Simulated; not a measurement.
Trial structure: [CH3O]+ (intended: SMILES C=[OH+]), bond C1-O2 stretched by 0.9 A.

```xyz
5

C     -0.7265     0.1425     0.0056
O      1.2249    -0.6924     0.0056
H     -1.5719    -0.5605     0.0400
H     -0.9538     1.2166    -0.0240
H      2.0273    -0.1062    -0.0272
```
Charge +1, spin multiplicity 1.

**Question.** What does the optimisation end at, by B3LYP (VWN5)-D3(BJ)/def2-TZVP, restricted?

**Answer.** After 11 energy evaluations the energy has fallen by 146.3 kcal/mol and the intended bonds are there. Against the start: Newly counted as bonds: C1–O2 (2.12 → 1.24 Å). The end point (Cs): minimum.

Final geometry:
Bond lengths (Å): C1–O2 1.245, C1–H3 1.090, C1–H4 1.092, O2–H5 0.985; angles (°): O2–C1–H3 115.9, O2–C1–H4 121.8, H3–C1–H4 122.3, C1–O2–H5 116.4.

Bonds are judged by distance (1.2 times the sum of covalent radii, 1.32 for bridging hydrogen, 1.5 where pieces are held stiffly; atoms across a flat four-ring of two O, N, S or halogen bridges, and doubly bridged s-block atoms, are not joined).
